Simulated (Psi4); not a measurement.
# NF3 (nitrogen trifluoride): GAM/def2-TZVPP (ZORA, density fitting)

What is the electrostatic solvation energy at fixed shape (ddCOSMO, benzene) of NF3 (nitrogen trifluoride) at GAM/def2-TZVPP (ZORA, density fitting)? 

The calculation is run with Psi4 1.11.

2 further runs of the same task are left out: 2 set aside as unsound or not needed.

## 1. The system as given

NF3: 4 atoms, total charge 0, spin state singlet. SMILES: `FN(F)F`. The coordinates come from a GFN2-xTB relaxation.

Bond lengths: F1–N2 1.359 Å, N2–F3 1.359 Å, N2–F4 1.359 Å. Angles: F1–N2–F3 103.3°, F1–N2–F4 103.2°, F3–N2–F4 103.2°.

## 2. Energy and one-electron properties at GAM/def2-TZVPP (ZORA, density fitting)

Contents of f3n.dat:

```
memory 1.6 GB

molecule {
  0 1
  F      0.623050    -0.000560     1.070480
  N      0.341300    -0.071640    -0.257040
  F     -0.635810    -1.014280    -0.318110
  F     -0.328540     1.086490    -0.495330
  units angstrom
  symmetry c1
}

set reference rks
set scf_type disk_df
set relativistic zora

energy_value, wavefunction = energy("gam/def2-TZVPP", return_wfn=True)
oeprop(wavefunction, "MULTIPOLE(3)", "DIPOLE")
print_variables()
```

The run is started by

```
psi4 f3n.dat f3n.out -n 1
```

f3n.out:

```text
[...]
  Running in c1 symmetry.
[...]
  Nuclear repulsion =  133.948493292085743
[...]
  Multiplicity = 1
[...]
  Nalpha       = 17
  Nbeta        = 17
[...]
    Number of basis functions: 124
[...]
   @DF-RKS iter   1:  -354.46298895623818   -1.27285e-01   4.72120e-03 DIIS/ADIIS
[...]
   @DF-RKS iter   9:  -354.55091148976265   -6.31672e-09   4.92369e-08 DIIS
[...]
    Orbital Energies [Eh]
    ---------------------
    Doubly Occupied:
       1A    -24.338046     2A    -24.338019     3A    -24.337996
       4A    -14.309541     5A     -1.290742     6A     -1.164831
       7A     -1.164787     8A     -0.762669     9A     -0.586535
      10A     -0.586513    11A     -0.521282    12A     -0.434509
      13A     -0.434482    14A     -0.393677    15A     -0.393651
      16A     -0.376647    17A     -0.301308
[...]
  @DF-RKS Final Energy:  -354.55091148976265
   => Energetics <=
    Nuclear Repulsion Energy =            133.9484932920857432
    One-Electron Energy =                -758.8844957034521030
    Two-Electron Energy =                 308.5103220497744587
    DFT Exchange-Correlation Energy =     -38.1252311281707108
    Empirical Dispersion Energy =           0.0000000000000000
    VV10 Nonlocal Energy =                  0.0000000000000000
    Total Energy =                       -354.5509114897626546
[...]
 Multipole Moments:
 ------------------------------------------------------------------------------------
     Multipole            Electronic (a.u.)      Nuclear  (a.u.)        Total (a.u.)
 ------------------------------------------------------------------------------------
 L = 1.  Multiply by 2.5417464519 to convert [e a0] to [Debye]
 Dipole X            :         -0.2401535            0.2529465            0.0127930
 Dipole Y            :          0.0505452           -0.0530962           -0.0025510
 Dipole Z            :          0.1810785           -0.1904992           -0.0094206
 Magnitude           :                                                    0.0160909
[...]
```

Wall time 15 s (1 thread of Intel Xeon 6975P-C (Granite Rapids), shared host); peak memory 0.64 GiB.

## 3. The charge distribution at GAM/def2-TZVPP (ZORA, density fitting, ddCOSMO benzene)

Contents of f3n.dat:

```
memory 1600 MB

molecule {
  0 1
  F      1.17739386    -0.00105825     2.02291402
  N      0.64496353    -0.13537998    -0.48573520
  F     -1.20150677    -1.91671141    -0.60114078
  F     -0.62085062     2.05316854    -0.93603804
  units au
  symmetry c1
}

set {
  basis         def2-TZVPP
  scf_type      disk_df
  relativistic  zora
  ddx           true
  ddx_model     cosmo
  ddx_solvent   benzene
  ddx_radii_set uff
}

result, w = energy('gam', return_wfn=True)
oeprop(w, 'MULTIPOLE(3)', 'DIPOLE', title='GAM')
print_variables()
```

The run is started by

```
psi4 f3n.dat f3n.out -n 1
```

f3n.out:

```text
[...]
  Running in c1 symmetry.
[...]
  Nuclear repulsion =  133.948493366805536
[...]
  Multiplicity = 1
[...]
  Nalpha       = 17
  Nbeta        = 17
[...]
    Number of basis functions: 124
[...]
   @DF-RKS iter   1:  -354.46338979824355   -1.27685e-01   4.71423e-03 DIIS/ADIIS
[...]
   @DF-RKS iter   9:  -354.55108143982733   -5.89483e-09   4.12054e-08 DIIS
[...]
    Orbital Energies [Eh]
    ---------------------
    Doubly Occupied:
       1A    -24.337215     2A    -24.337197     3A    -24.337170
       4A    -14.308772     5A     -1.289861     6A     -1.163992
       7A     -1.163953     8A     -0.761904     9A     -0.585740
      10A     -0.585721    11A     -0.520396    12A     -0.433687
      13A     -0.433655    14A     -0.392870    15A     -0.392848
      16A     -0.375837    17A     -0.300516
[...]
  @DF-RKS Final Energy:  -354.55108143982733
   => Energetics <=
    Nuclear Repulsion Energy =            133.9484933668055362
    One-Electron Energy =                -758.8800254478479701
    Two-Electron Energy =                 308.5057553492734996
    DFT Exchange-Correlation Energy =     -38.1251336623869079
    Empirical Dispersion Energy =           0.0000000000000000
    VV10 Nonlocal Energy =                  0.0000000000000000
    DD Solvation Energy =                 -0.0001710456715119
    Total Energy =                       -354.5510814398273283
[...]
 Multipole Moments:
 ------------------------------------------------------------------------------------
     Multipole            Electronic (a.u.)      Nuclear  (a.u.)        Total (a.u.)
 ------------------------------------------------------------------------------------
 L = 1.  Multiply by 2.5417464519 to convert [e a0] to [Debye]
 Dipole X            :         -0.2384793            0.2529465            0.0144672
 Dipole Y            :          0.0501827           -0.0530962           -0.0029135
 Dipole Z            :          0.1799012           -0.1904992           -0.0105979
 Magnitude           :                                                    0.0181688
[...]
```

Wall time 18 s (1 thread of Intel Xeon 6975P-C (Granite Rapids), shared host); peak memory 0.66 GiB.

## 4. Outcome

Level: GAM/def2-TZVPP (ZORA, density fitting).

| quantity | value |
| --- | --- |
| gas phase: total energy | -354.55091 Eh |
| gas phase: dipole moment | 0.04 D |
| gas phase: HOMO energy | -8.20 eV |
| gas phase: LUMO energy | -0.66 eV |
| gas phase: HOMO–LUMO gap | 7.54 eV |
| ddCOSMO, benzene: total energy | -354.55108 Eh |
| ddCOSMO, benzene: dipole moment | 0.05 D |
| ddCOSMO, benzene: HOMO energy | -8.18 eV |
| ddCOSMO, benzene: LUMO energy | -0.64 eV |
| ddCOSMO, benzene: HOMO–LUMO gap | 7.54 eV |
| ddCOSMO, benzene: solvent term in the energy | -0.4 kJ/mol |
| energy change from gas to solvent at fixed shape | -0.005 eV |

**Reading.** The solvent model (ddCOSMO, benzene) lowers the energy by 0.00 eV (−0.4 kJ/mol) at the same shape. It holds the electrostatic part alone, without cavity or dispersion terms.
